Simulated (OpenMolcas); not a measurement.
# A workflow on HCN (hydrogen cyanide)

Aim: the energy (UHF/STO-3G), then the energy (CASSCF(6,6)/STO-3G), then the energy (CASPT2(6,6)/STO-3G), then the energy (SC-NEVPT2(6,6)/STO-3G) of HCN (hydrogen cyanide). 

The calculation is run with OpenMolcas 26.06.

3 further runs of the same task are left out: 1 that didn't finish, 2 set aside as unsound or not needed.

## (1) The structure to begin with

HCN has 3 atoms, charge 0, and is taken as a singlet. SMILES: `C#N`. The C1–H3 distance was set to 2.672 Å, away from the relaxed value. At this shape a bond of the SMILES string is far longer than usual.

Bond lengths: C1–N2 1.146 Å.

## (2) A single-point energy at UHF/STO-3G (run 1)

step1.inp

```
>>> EXPORT MOLCAS_PRINT=2
&GATEWAY
BasLib=$CurrDir
Coord
3
angstrom
C        0.355592       1.493868       0.360242
N        0.613192       2.579268       0.621042
H       -0.246400      -1.036600      -0.249500
Basis=STO-3G
Group=NoSym
&SEWARD
&SCF
UHF
Scramble=0.25
PrOrbitals=1 1
```

The basis set STO-3G is read from a file made from the Basis Set Exchange's data (not shown).

On the command line:

```sh
$ export MOLCAS_MEM=1860
$ pymolcas step1.inp > step1.log
```

The program printed, shortened:

```text
--- Start Module: gateway ---
[...]
--- Stop Module: gateway /rc=_RC_ALL_IS_WELL_ ---
--- Start Module: seward ---
[...]
      Basis functions           11
--- Stop Module: seward /rc=_RC_ALL_IS_WELL_ ---
--- Start Module: scf ---
[...]
       Convergence after  22 Iterations
[...]
::    Total SCF energy                                -91.4835675053
[...]
      Total spin, S                                     0.7789274123
[...]
      Total electronic charge=   14.000000
      Total            charge=   -0.000000
[...]
      Dipole Moment (debye):
      Origin of the operator (angstrom)=    0.4667    1.9621    0.4727
                   X= -4.4393E-01               Y= -1.8704E+00               Z= -4.4946E-01           Total=  1.9742E+00
      Quadrupole Moment (debye*angstrom):
[...]
--- Stop Module: scf /rc=_RC_ALL_IS_WELL_ ---
[...]
```

Wall time 2 s (1 thread of Arm Neoverse V1, shared host); peak memory 0.37 GiB.

## (3) The energy at CASSCF(6,6)/STO-3G (run 2)

step2.input

```
&gateway
  baslib=$CurrDir
  coord
  3
  angstrom
  C        0.355592       1.493868       0.360242
  N        0.613192       2.579268       0.621042
  H       -0.246400      -1.036600      -0.249500
  basis=STO-3G
  group=NoSym

&seward

&rasscf
  fileorb=$CurrDir/step1.UnaOrb
  spin=1
  nactel=6 0 0
  inactive=4
  ras2=6
  orblisting=Nothing
  orbappear=Compact
```

The basis set STO-3G is read from a file made from the Basis Set Exchange's data (not shown).

On the command line:

```sh
$ export MOLCAS_MEM=1860
$ pymolcas step2.input > step2.log
```

The program printed, shortened:

```text
--- Start Module: gateway ---
[...]
--- Stop Module: gateway /rc=_RC_ALL_IS_WELL_ ---
--- Start Module: seward ---
[...]
      Basis functions           11
--- Stop Module: seward /rc=_RC_ALL_IS_WELL_ ---
--- Start Module: rasscf ---
[...]
      Number of active orbitals                  6
[...]
      Spin quantum number                      0.0
[...]
      Active orbitals                            6
[...]
      Number of CSFs                           175
[...]
      Number of root(s) required                 1
[...]
      Convergence after  7 iterations
[...]
      printout of CI-coefficients larger than  0.05 for root  1
      energy=     -91.575717
      conf/sym  111111     Coeff  Weight
             1  222000  -0.75768 0.57409
            11  220200   0.56625 0.32064
            18  2udud0  -0.09859 0.00972
            20  2udu0d  -0.05292 0.00280
            24  u2dud0  -0.05292 0.00280
            26  u2du0d   0.09859 0.00972
[...]
      Natural orbitals and occupation numbers for root  1
      sym 1:   1.907058   1.907058   1.272886   0.727084   0.092957   0.092957
      ************************************************************************************************************************
      *                                                    Final results                                                     *
[...]
::    RASSCF root number  1 Total energy:    -91.57571679
[...]
      Total electronic charge=   14.000000
      Total            charge=   -0.000000
[...]
      Dipole Moment (debye):
      Origin of the operator (angstrom)=    0.4667    1.9621    0.4727
                   X= -4.5151E-01               Y= -1.9020E+00               Z= -4.5714E-01           Total=  2.0076E+00
      Quadrupole Moment (debye*angstrom):
[...]
--- Stop Module: rasscf /rc=_RC_ALL_IS_WELL_ ---
[...]
```

Run time: 1.9 s. Hardware: 1 thread of Arm Neoverse V1, shared host; peak memory 0.37 GiB.

## (4) A single-point energy at CASPT2(6,6)/STO-3G (run 3)

step3.inp

```
&gateway
 baslib=$CurrDir
 coord
 3
 angstrom
 C        0.355592       1.493868       0.360242
 N        0.613192       2.579268       0.621042
 H       -0.246400      -1.036600      -0.249500
 basis=STO-3G
 group=NoSym

&seward

&rasscf
 fileorb=$CurrDir/step2.RasOrb
 spin=1
 nactel=6 0 0
 inactive=4
 ras2=6
 orblisting=Nothing
 orbappear=Compact

&caspt2
 imaginary=0.1
 frozen=2
```

The basis set STO-3G is read from a file made from the Basis Set Exchange's data (not shown).

On the command line:

```sh
$ export MOLCAS_MEM=1860
$ pymolcas step3.inp > step3.log
```

The program printed:

```text
--- Start Module: gateway ---

                                              &GATEWAY

                       available to each process: 1.9 GB of memory, 1 thread

 Basis Set     1 Label: C.STO-3G
 Basis set is read from library:.
 basistype.tbl is not found

 Basis Set     2 Label: N.STO-3G
 Basis set is read from library:.
 basistype.tbl is not found

 Basis Set     3 Label: H.STO-3G
 Basis set is read from library:.
 basistype.tbl is not found

++    Symmetry information:
      ---------------------

                    Character Table for C1

                             E
                    a        1  x, y, xy, Rz, z, xz, Ry, yz, Rx, I
--

++    Basis set information:
      ----------------------

      Basis set label: C.STO-3G.........

      Electronic valence basis set:
      ------------------
      Associated Effective Charge   6.000000 au
      Associated Actual Charge      6.000000 au
      Nuclear Model: Point charge

      Shell  nPrim  nBasis  Cartesian Spherical Contaminant
         s       6       2        X
         p       3       1        X

      Basis set label: N.STO-3G.........

      Electronic valence basis set:
      ------------------
      Associated Effective Charge   7.000000 au
      Associated Actual Charge      7.000000 au
      Nuclear Model: Point charge

      Shell  nPrim  nBasis  Cartesian Spherical Contaminant
         s       6       2        X
         p       3       1        X

      Basis set label: H.STO-3G.........

      Electronic valence basis set:
      ------------------
      Associated Effective Charge   1.000000 au
      Associated Actual Charge      1.000000 au
      Nuclear Model: Point charge

      Shell  nPrim  nBasis  Cartesian Spherical Contaminant
         s       3       1        X
--

++    Molecular structure info:
      -------------------------

                    ************************************************
                    **** Cartesian Coordinates / bohr, angstrom ****
                    ************************************************

     Center  Label                x              y              z                     x              y              z
        1      C1               0.671971       2.823001       0.680759              0.355592       1.493868       0.360242
        2      N2               1.158765       4.874110       1.173599              0.613192       2.579268       0.621042
        3      H3              -0.465629      -1.958890      -0.471487             -0.246400      -1.036600      -0.249500

                    ***************************************
                    *    InterNuclear Distances / bohr    *
                    ***************************************

               1 C1            2 N2            3 H3
    1 C1       0.000000
    2 N2       2.164926        0.000000
    3 H3       5.048593        7.213519        0.000000

                    *******************************************
                    *    InterNuclear Distances / angstrom    *
                    *******************************************

               1 C1            2 N2            3 H3
    1 C1       0.000000
    2 N2       1.145630        0.000000
    3 H3       2.671600        3.817230        0.000000
--

            Nuclear Potential Energy             21.55904689 au

--- Stop Module: gateway /rc=_RC_ALL_IS_WELL_ ---

--- Start Module: seward ---

                                              &SEWARD

                       available to each process: 1.9 GB of memory, 1 thread

               SEWARD will generate:
                  Multipole Moment integrals up to order  2
                  Kinetic Energy integrals
                  Nuclear Attraction integrals (point charge)
                  One-Electron Hamiltonian integrals
                  Velocity integrals
                  Orbital angular momentum around (  0.8819   3.7079   0.8933 )
                  Velocity quadrupole around (  0.8819   3.7079   0.8933 )
                  Two-Electron Repulsion integrals

                   Integrals are discarded if absolute value <: 1.00E-14
                   Integral cutoff threshold is set to       <: 1.00E-16

            Nuclear Potential Energy             21.55904689 au

      Basis set specifications :
      Symmetry species         a
      Basis functions           11

--- Stop Module: seward /rc=_RC_ALL_IS_WELL_ ---

--- Start Module: rasscf ---

                                              &RASSCF

                       available to each process: 1.9 GB of memory, 1 thread

      Header of the ONEINT file:
      --------------------------

      OrdInt status: non-squared

      Cartesian coordinates in angstrom:
      -----------------------------------------------------
      No.  Label        X            Y            Z
      -----------------------------------------------------
       1   C1         0.35559200   1.49386800   0.36024200
       2   N2         0.61319200   2.57926800   0.62104200
       3   H3        -0.24640000  -1.03660000  -0.24950000
      -----------------------------------------------------
      Nuclear repulsion energy =   21.55904689

++    Wave function specifications:
      -----------------------------

      Number of closed shell electrons           8
      Number of electrons in active shells       6
      Max number of holes in RAS1 space          0
      Max nr of electrons in RAS3 space          0
      Number of inactive orbitals                4
      Number of active orbitals                  6
      Number of secondary orbitals               1
      Spin quantum number                      0.0
      State symmetry                             1
--

++    Orbital specifications:
      -----------------------

      Symmetry species                           1
                                                 a
      Frozen orbitals                            0
      Inactive orbitals                          4
      Active orbitals                            6
      RAS1 orbitals                              0
      RAS2 orbitals                              6
      RAS3 orbitals                              0
      Secondary orbitals                         1
      Deleted orbitals                           0
      Number of basis functions                 11
--

++    CI expansion specifications:
      ----------------------------

      Number of CSFs                           175
      Number of spin combinations              210
      Number of determinants                   400
      Number of root(s) required                 1
      Root chosen for geometry opt.              1
      CI root used                               1

      highest root included in the CI            1
      max. size of the explicit Hamiltonian    175
--

++    Optimization specifications:
      ----------------------------

      RASSCF algorithm: Conventional
      Maximum number of macro iterations       200
      Maximum number of SX iterations          100
      Threshold for RASSCF energy            1.000E-08
      Threshold for max MO rotation          1.000E-01
      Threshold for max BLB element          1.000E-04
      Level shift parameter                  5.000E-01
      Make Quasi-Newton update
--

      The MO-coefficients are taken from the file:
      step2.RasOrb
      Title: RASSCF average (pseudo-natural) orbitals

      Total molecular charge    0.00

      ************************************************************************************************************************
      *                                            Wave function control section                                             *
      ************************************************************************************************************************

                                         RASSCF iterations: Energy and convergence statistics
                                         ----------------------------------------------------

          iter iter root      energy       change     param      element    value   shift minimum  type update hh:mm:ss
 Nr of preliminary CI iterations:   1
        1   1    3    1   -91.57571679    0.00E+00  -9.35E-06    3  11 1  1.13E-05   0.17   0.00    SX    NO    0:00:00
        2   1    3    1   -91.57571679   -1.17E-10   3.38E-06    3  11 1  3.45E-06   0.17   0.00    SX    NO    0:00:00
        3   1    3    1   -91.57571679   -1.58E-11  -1.36E-06    3  11 1  9.05E-07   0.17   0.00    SX    NO    0:00:00
        4   1    2    1   -91.57571679   -3.34E-12  -6.88E-07    3  11 1  3.16E-07   0.17   0.00    SX    NO    0:00:00
      Convergence after  4 iterations
        5   1    2    1   -91.57571679   -9.52E-13  -6.88E-07    4  11 1 -1.80E-07   0.17   0.00    SX    NO    0:00:00

      ************************************************************************************************************************
                                                      Wave function printout:
                       occupation of active orbitals, and spin coupling of open shells (u,d: Spin up or down)
      ************************************************************************************************************************

      Note: transformation to natural orbitals
      has been made, which may change the order of the CSFs.

      printout of CI-coefficients larger than  0.05 for root  1
      energy=     -91.575717
      conf/sym  111111     Coeff  Weight
             1  222000  -0.75768 0.57408
            11  220200   0.56625 0.32064
            18  2udud0  -0.11132 0.01239
            26  u2du0d   0.11132 0.01239
            31  202020   0.11833 0.01400
            39  ud20ud  -0.10132 0.01026
            46  022002   0.11833 0.01400
            47  2uudd0   0.05427 0.00295
            51  u2ud0d  -0.05427 0.00295
            55  uu20dd  -0.06960 0.00484
           120  200220  -0.09011 0.00812
           127  ud02ud   0.07719 0.00596
           135  020202  -0.09011 0.00812
           157  uu02dd   0.05188 0.00269

      Natural orbitals and occupation numbers for root  1
      sym 1:   1.907057   1.907057   1.272884   0.727085   0.092958   0.092958

      ************************************************************************************************************************
      *                                                    Final results                                                     *
      ************************************************************************************************************************

++    Final optimization conditions:
      ------------------------------

      Average CI energy                             -91.57571679
      RASSCF energy for state  1                    -91.57571679
      Super-CI energy                                -0.00000000
      RASSCF energy change                           -0.00000000
      Max change in MO coefficients              -6.748E-07
      Max non-diagonal density matrix element    -6.879E-07
      Maximum BLB matrix element                 -1.800E-07
      (orbital pair   4,  11 in symmetry   1)
      Norm of electronic gradient            3.844E-07
--

      Final state energy(ies):
      ------------------------

::    RASSCF root number  1 Total energy:    -91.57571679
      Von Neumann Entropy (Root   1) =  1.48807

      Mulliken population analysis for root number:  1
      -----------------------------------------------

++    Molecular charges:
      ------------------

      Mulliken charges per centre
      ---------------------------

                C1      N2      H3
      Total    5.8453  7.1626  0.9921

      N-E      0.1547 -0.1626  0.0079

      Total electronic charge=   14.000000

      Total            charge=   -0.000000
--

      Expectation values of various properties for root number:  1
      -----------------------------------------------------------

++    Molecular properties:
      ---------------------

      Charge (e):
                      =   -0.0000
      Dipole Moment (debye):
      Origin of the operator (angstrom)=    0.4667    1.9621    0.4727
                   X= -4.5152E-01               Y= -1.9020E+00               Z= -4.5715E-01           Total=  2.0076E+00
      Quadrupole Moment (debye*angstrom):
      Origin of the operator (angstrom)=    0.4667    1.9621    0.4727
                  XX= -1.0380E+01              XY= -3.6754E-02              XZ= -8.7798E-03              YY= -1.0527E+01
                  YZ= -3.7177E-02              ZZ= -1.0380E+01
      In traceless form (debye*angstrom)
                  XX=  7.3572E-02              XY= -5.5131E-02              XZ= -1.3170E-02              YY= -1.4684E-01
                  YZ= -5.5766E-02              ZZ=  7.3271E-02
--

      Average orbitals are written to the RASORB file
      Natural orbitals for root   1 are written to the RASORB.1 file
      Spin density orbitals for root   1 are written to the SPDORB.1 file

--- Stop Module: rasscf /rc=_RC_ALL_IS_WELL_ ---

--- Start Module: caspt2 ---

                                              &CASPT2

                       available to each process: 1.9 GB of memory, 1 thread

 ###############################################################################
 ###    WARNING: User changed nr of frozen orbitals.                         ###
 ###############################################################################

++    Wave function specifications:
      -----------------------------

      Number of closed shell electrons           4
      Number of electrons in active shells       6
      Max number of holes in RAS1 space          0
      Max number of electrons in RAS3 space      0
      Number of inactive orbitals                2
      Number of active orbitals                  6
      Number of secondary orbitals               1
      Spin quantum number                      0.0
      State symmetry                             1
      Number of CSFs                           175
      Number of CASSCF root(s) available         1
      CASPT2 state passed to geometry opt.       1
      A file JOBMIX will be created
      This is a CASSCF or RASSCF reference function
--

++    Orbital specifications:
      -----------------------

      Symmetry species                           1
                                                 a
      Frozen orbitals                            2
      Inactive orbitals                          2
      Active orbitals                            6
      Secondary orbitals                         1
      Deleted orbitals                           0
      Number of basis functions                 11
--

++    CASPT2 specifications:
      ----------------------

      Type of calculation                        SS-CASPT2
      Fock operator                              state-specific
      IPEA shift                                 0.25
      Real shift                                 0.00
      Imaginary shift                            0.10
      The input orbitals will be transformed to quasi-canonical
--

--------------------------------------------------------------------------------
 Estimated memory requirements:
  POLY3 :                   262414
  RHS:                      274462
  SIGMA :                   251728
  PRPCTL:                        0
 Available workspace:    232487140

++ CASPT2 computation for group   1

********************************************************************************
 Multi-State initialization phase begins for group   1
--------------------------------------------------------------------------------
********************************************************************************
 Compute H0 matrices for state    1
--------------------------------------------------------------------------------
--------------------------------------------------------------------------------
 H0 matrices have been computed.

********************************************************************************
  CASPT2 EQUATION SOLUTION
--------------------------------------------------------------------------------
 Invalid disk address                    -8
 I/O error in DaFile_checkarg
 Unit =                    45

--- Stop Module: caspt2 /rc=-6 ---

.########################.
.# Non-zero return code #.
.########################.

    Timing: Wall=1.54 User=1.14 System=0.38
```

Wall time 1.8 s (1 thread of Arm Neoverse V1, shared host); peak memory 0.37 GiB.

The run ended with an error.

(Part 1 of 2 ends here.)
